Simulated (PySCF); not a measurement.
# One shape, several levels: C2H5O (ethoxy radical)

Wanted: a comparison of 6 runs (U-wB97X/aug-cc-pVDZ, UBHLYP/aug-cc-pVDZ, UPBE/aug-cc-pVDZ, UPBE0/aug-cc-pVDZ, USVWN5/aug-cc-pVDZ, UTPSS/aug-cc-pVDZ) of C2H5O (ethoxy radical). The job is set up through a Python script.

Program for the calculation: PySCF 2.14.0.

1 further run of the same task is left out (set aside as unsound or not needed). Runs told in other sessions of the task aren't counted.

**1. The system as given**

The species is C2H5O (8 atoms), meant as a doublet with charge 0. SMILES: `CC[O]`. Geometry: relaxed at PBE0-D4/def2-TZVP.

Bond lengths: C1–C2 1.515 Å, C2–O3 1.356 Å, C1–H4 1.093 Å, C1–H5 1.092 Å, C1–H6 1.092 Å, C2–H7 1.108 Å, C2–H8 1.108 Å. Some angles: C1–C2–O3 115.9°, C1–C2–H7 111.7°, C1–C2–H8 111.7°, O3–C2–H7 107.2°, O3–C2–H8 107.0°, C2–C1–H4 110.8°, C2–C1–H5 110.5°, C2–C1–H6 110.5°, H7–C2–H8 102.4°, H4–C1–H5 108.4°.

**2. A single-point energy at U-wB97X/aug-cc-pVDZ (run 1)**

Contents of calc.py:

```python
# CC[O]
from pyscf import gto, dft

mol = gto.M(
    atom='''
C     -0.448800     0.594100    -0.264500
C      0.392800    -0.560600     0.239800
O      1.676500    -0.263400     0.560000
H     -1.464700     0.263300    -0.495200
H     -0.010900     1.018500    -1.170000
H     -0.505800     1.382200     0.488700
H      0.422200    -1.394700    -0.489000
H     -0.061300    -1.039300     1.130100
''',
    spin=1,
    charge=0,
    max_memory=1860,
    verbose=4,
    basis='aug-cc-pvdz',
)

ks = dft.UKS(mol)
ks.xc = 'wb97x'
ks.grids.level = 5
ks.conv_tol = 1e-10
ks.kernel()
if not ks.converged:
    ks = ks.newton().run(ks.mo_coeff, ks.mo_occ)

etot = ks.e_tot
print('E = %.10f Eh' % etot)
```

The run is started by

```sh
$ OMP_NUM_THREADS=1 python calc.py
```

Output:

```text
PySCF version 2.14.0

[... 56 lines left out ...]
WARN: HOMO -0.313645491738276 >= LUMO -0.313645491738275
[... 74 lines left out ...]
converged SCF energy = -154.347381653356  <S^2> = 0.75450098  2S+1 = 2.0044959
E = -154.3473816534 Eh
```

Wall time 84 s (1 thread of Arm Neoverse V1, shared host); peak memory 0.62 GiB.

**3. A single-point energy at UBHLYP/aug-cc-pVDZ (run 2)**

Contents of job.py:

```python
# CC[O]
from pyscf import gto, dft

system = gto.Mole()
system.atom = '''
C   -0.448800   0.594100  -0.264500
C    0.392800  -0.560600   0.239800
O    1.676500  -0.263400   0.560000
H   -1.464700   0.263300  -0.495200
H   -0.010900   1.018500  -1.170000
H   -0.505800   1.382200   0.488700
H    0.422200  -1.394700  -0.489000
H   -0.061300  -1.039300   1.130100
'''
system.charge = 0
system.max_memory = 1860
system.basis = 'aug-cc-pvdz'
system.spin = 1
system.verbose = 3
system.build()

ks = dft.UKS(system)
ks.xc = 'bhandhlyp'
ks.grids.level = 5
ks.conv_tol = 1e-10
ks.kernel()
if not ks.converged:
    ks = ks.newton().run(ks.mo_coeff, ks.mo_occ)

e_final = ks.e_tot
print('Final energy', e_final)
```

The run is started by

```sh
$ OMP_NUM_THREADS=1 python job.py
```

Output:

```text
WARN: HOMO -0.319436206406363 >= LUMO -0.319436206406364

converged SCF energy = -154.303956396297  <S^2> = 0.7559963  2S+1 = 2.0059873
Final energy -154.3039563962973
```

It took 65 s on 1 thread of Arm Neoverse V1, shared host; peak memory 0.62 GiB.

**4. The energy at UPBE/aug-cc-pVDZ (run 3)**

Contents of mol.xyz:

```xyz
8
C2H5O
C     -0.448800     0.594100    -0.264500
C      0.392800    -0.560600     0.239800
O      1.676500    -0.263400     0.560000
H     -1.464700     0.263300    -0.495200
H     -0.010900     1.018500    -1.170000
H     -0.505800     1.382200     0.488700
H      0.422200    -1.394700    -0.489000
H     -0.061300    -1.039300     1.130100
```

Contents of input.py:

```python
# CC[O]
from pyscf import gto, dft

mol = gto.M(
    atom='mol.xyz',
    max_memory=1860,
    charge=0,
    spin=1,
    verbose=4,
    basis='aug-cc-pvdz',
)

ks = dft.UKS(mol)
ks.xc = 'pbe'
ks.grids.level = 5
ks.conv_tol = 1e-10
ks.kernel()
if not ks.converged:
    ks = ks.newton().run(ks.mo_coeff, ks.mo_occ)

e_final = ks.e_tot
print('E(%s) = %.9f' % ('PBE', e_final))
```

The run is started by

```sh
$ OMP_NUM_THREADS=1 python input.py
```

Output:

```text
PySCF version 2.14.0

[... 60 lines left out ...]
WARN: HOMO -0.307104892371111 >= LUMO -0.307104892371109
[... 50 lines left out ...]
converged SCF energy = -154.196348702273  <S^2> = 0.75260821  2S+1 = 2.0026065
E(PBE) = -154.196348702
```

Wall time 42 s (1 thread of Arm Neoverse V1, shared host); peak memory 0.62 GiB.

Runs 4 to 5 aren't shown in full; the table further down has their settings and results.

**5. The energy at UTPSS/aug-cc-pVDZ (run 6)**

Contents of run.py:

```python
from pyscf import gto, dft

mol = gto.M(
    atom='''
C   -0.448800   0.594100  -0.264500
C    0.392800  -0.560600   0.239800
O    1.676500  -0.263400   0.560000
H   -1.464700   0.263300  -0.495200
H   -0.010900   1.018500  -1.170000
H   -0.505800   1.382200   0.488700
H    0.422200  -1.394700  -0.489000
H   -0.061300  -1.039300   1.130100
''',
    spin=1,
    max_memory=1860,
    basis='aug-cc-pvdz',
    verbose=4,
)

ks = dft.UKS(mol)
ks.xc = 'tpss'
ks.conv_tol = 1e-10
ks.grids.level = 5
ks.kernel()
if not ks.converged:
    ks = ks.newton().run(ks.mo_coeff, ks.mo_occ)

e_tot = ks.e_tot
print('Final energy', e_tot)
```

The run is started by

```sh
$ OMP_NUM_THREADS=1 python run.py
```

Output:

```text
PySCF version 2.14.0

[... 123 lines left out ...]
converged SCF energy = -154.41593689849  <S^2> = 0.75346115  2S+1 = 2.0034582
Final energy -154.41593689848972
```

Run time: 2.3 min. Hardware: 1 thread of Arm Neoverse V1, shared host; peak memory 0.68 GiB.

**6. The series**

```csv
run,level,energy (Eh),dipole moment (D),HOMO energy (eV),LUMO energy (eV),wall time
1,U-wB97X/aug-cc-pVDZ,-154.347382,2.15,-10.17,-1.23,84 s
2,UBHLYP/aug-cc-pVDZ,-154.303956,2.06,-9.34,-1.83,65 s
3,UPBE/aug-cc-pVDZ,-154.196349,2.22,-5.88,-5.22,42 s
4,UPBE0/aug-cc-pVDZ,-154.212126,2.11,-7.63,-3.52,59 s
5,USVWN5/aug-cc-pVDZ,-153.081870,2.42,-5.88,-5.65,30 s
6,UTPSS/aug-cc-pVDZ,-154.415937,2.14,-6.05,-4.90,2.3 min
```

**7. What came out**

| quantity | value |
| --- | --- |
| run 6: total energy | -154.41594 Eh |
| run 6: dipole moment | 2.14 D |
| run 6: HOMO energy (highest over α and β) | -6.05 eV |
| run 6: LUMO energy (lowest over α and β) | -4.90 eV |
| run 6: ⟨S²⟩ | 0.753 |

**Reading.** The dipole moment (its size) runs from 2.06 D (UBHLYP/aug-cc-pVDZ) to 2.42 D (USVWN5/aug-cc-pVDZ). Totals of different functionals can't be ranked against each other. All runs together took 7 min, the longest 2.3 min.
